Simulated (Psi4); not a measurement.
# C2H2 (acetylene) at M06-2X/pcseg-2 (sweep point 10)

What is the vertical electron affinity of C2H2 (acetylene) at M06-2X/pcseg-2 (sweep point 10)? 

The results are computed with Psi4 1.11.

## Step 1: Starting point

The species is C2H2 (4 atoms), meant as a singlet with charge 0. As SMILES, `C#C`. The coordinates come from a PBE0-D4/def2-TZVP relaxation.

Bond lengths: C1–C2 1.197 Å, C1–H3 1.065 Å, C2–H4 1.065 Å. Angles: C1–C2–H4 180.0°, C2–C1–H3 180.0°.

## Step 2: A single-point energy at M06-2X/pcseg-2 (sweep point 10)

The input, input.inp:

```
memory 1600 mb

molecule m {
  0 1
  C      0.155500    -0.542100     0.200400
  C     -0.155500     0.542100    -0.200400
  H      0.432200    -1.506500     0.556900
  H     -0.432200     1.506500    -0.556900
  symmetry c1
}

set basis pcseg-2
set puream true
set scf_type pk
set dft_radial_points 99
set dft_spherical_points 590

e_tot = energy("m06-2x")
```

The run is started by

```console
psi4 input.inp input.out -n 1
```

input.out:

```text
[...]
  Running in c1 symmetry.
[...]
  Nuclear repulsion =   24.845404811350292
[...]
  Multiplicity = 1
[...]
  Nalpha       = 7
  Nbeta        = 7
[...]
    Number of basis functions: 88
[...]
   @RKS iter   1:   -77.19426647272296   -6.07963e-01   5.92290e-03 ADIIS/DIIS
[...]
   @RKS iter   6:   -77.32765636301647   -4.72826e-09   1.40904e-07 DIIS
[...]
    Orbital Energies [Eh]
    ---------------------
    Doubly Occupied:
       1A    -10.545391     2A    -10.542466     3A     -0.852326
       4A     -0.645795     5A     -0.565388     6A     -0.358124
       7A     -0.358124
[...]
  @RKS Final Energy:   -77.32765636301647
   => Energetics <=
    Nuclear Repulsion Energy =             24.8454048113502921
    One-Electron Energy =                -152.0513760234557878
    Two-Electron Energy =                  55.4166553377782307
    DFT Exchange-Correlation Energy =      -5.5383404886892045
    Empirical Dispersion Energy =           0.0000000000000000
    VV10 Nonlocal Energy =                  0.0000000000000000
    Total Energy =                        -77.3276563630164588
[...]
 Multipole Moments:
 ------------------------------------------------------------------------------------
     Multipole            Electronic (a.u.)      Nuclear  (a.u.)        Total (a.u.)
 ------------------------------------------------------------------------------------
 L = 1.  Multiply by 2.5417464519 to convert [e a0] to [Debye]
 Dipole X            :          0.0000000            0.0000000            0.0000000
 Dipole Y            :          0.0000000            0.0000000            0.0000000
 Dipole Z            :         -0.0000000            0.0000000           -0.0000000
 Magnitude           :                                                    0.0000000
[...]
```

It took 8.1 s on 1 thread of Intel Xeon 6975P-C (Granite Rapids), shared host; peak memory 0.99 GiB.

## Step 3: The doublet anion

The input, c2h2.dat:

```
memory 1600 mb

molecule system {
  -1 2
  C      0.155500    -0.542100     0.200400
  C     -0.155500     0.542100    -0.200400
  H      0.432200    -1.506500     0.556900
  H     -0.432200     1.506500    -0.556900
  symmetry c1
}

set reference uks
set puream true
set scf_type pk
set dft_radial_points 99
set dft_spherical_points 590
set maxiter 150

e_tot, wfn = energy("m06-2x/pcseg-2", return_wfn=True)
```

The run is started by

```console
psi4 -n 1 c2h2.dat c2h2.out
```

c2h2.out:

```text
[...]
  Running in c1 symmetry.
[...]
  Nuclear repulsion =   24.845404811350292
[...]
  Multiplicity = 2
[...]
  Nalpha       = 8
  Nbeta        = 7
[...]
    Number of basis functions: 88
[...]
   @UKS iter   1:   -76.83935506062946   -2.53051e-01   9.10340e-03 DIIS/ADIIS
[...]
   @UKS iter   8:   -77.21719891231183   -9.07919e-08   9.67249e-07 DIIS
[...]
   @S^2 Observed:                7.515838640E-01
[...]
    Orbital Energies [Eh]
    ---------------------
    Alpha Occupied:
       1A    -10.269605     2A    -10.266832     3A     -0.590292
       4A     -0.388271     5A     -0.305151     6A     -0.112394
       7A     -0.105573     8A      0.155034
    Alpha Virtual:
       9A      0.224406    10A      0.237905    11A      0.286605
      12A      0.397462    13A      0.403206    14A      0.405939
      15A      0.416953    16A      0.471518    17A      0.514070
      18A      0.530157    19A      0.565658    20A      0.724525
      21A      0.859410    22A      0.988734    23A      0.990161
      24A      0.995826    25A      1.120539    26A      1.123354
[...]
  @UKS Final Energy:   -77.21719891231183
   => Energetics <=
    Nuclear Repulsion Energy =             24.8454048113502921
    One-Electron Energy =                -155.6314990704864840
    Two-Electron Energy =                  59.2198498235669462
    DFT Exchange-Correlation Energy =      -5.6509544767425917
    Empirical Dispersion Energy =           0.0000000000000000
    VV10 Nonlocal Energy =                  0.0000000000000000
    Total Energy =                        -77.2171989123118294
[...]
 Multipole Moments:
 ------------------------------------------------------------------------------------
     Multipole            Electronic (a.u.)      Nuclear  (a.u.)        Total (a.u.)
 ------------------------------------------------------------------------------------
 L = 1.  Multiply by 2.5417464519 to convert [e a0] to [Debye]
 Dipole X            :          0.0000000            0.0000000            0.0000000
 Dipole Y            :          0.0000000            0.0000000            0.0000000
 Dipole Z            :         -0.0000000            0.0000000           -0.0000000
 Magnitude           :                                                    0.0000000
[...]
```

Wall time 14 s (1 thread of Intel Xeon 6975P-C (Granite Rapids), shared host); peak memory 1 GiB.

## Step 4: Results

Level: M06-2X/pcseg-2 (sweep point 10).

```
                                         quantity         value
                       singlet C2H2: total energy  -77.32766 Eh
                      singlet C2H2: dipole moment        0.00 D
                        singlet C2H2: HOMO energy      -9.75 eV
                        singlet C2H2: LUMO energy       1.43 eV
                      singlet C2H2: HOMO–LUMO gap      11.17 eV
                      doublet anion: total energy  -77.21720 Eh
doublet anion: HOMO energy (highest over α and β)       4.22 eV
 doublet anion: LUMO energy (lowest over α and β)       5.50 eV
                              doublet anion: ⟨S²⟩         0.752
vertical electron affinity (to the doublet anion)     -3.006 eV
```

**Reading.** The anion lies 3.01 eV (290 kJ/mol) above the neutral: the electron isn't bound at this level, and such a value depends on the basis. Without diffuse functions anions come out too high. The HOMO (doublet anion) lies at positive energy, 4.22 eV; only total energies tell whether the electron is bound.
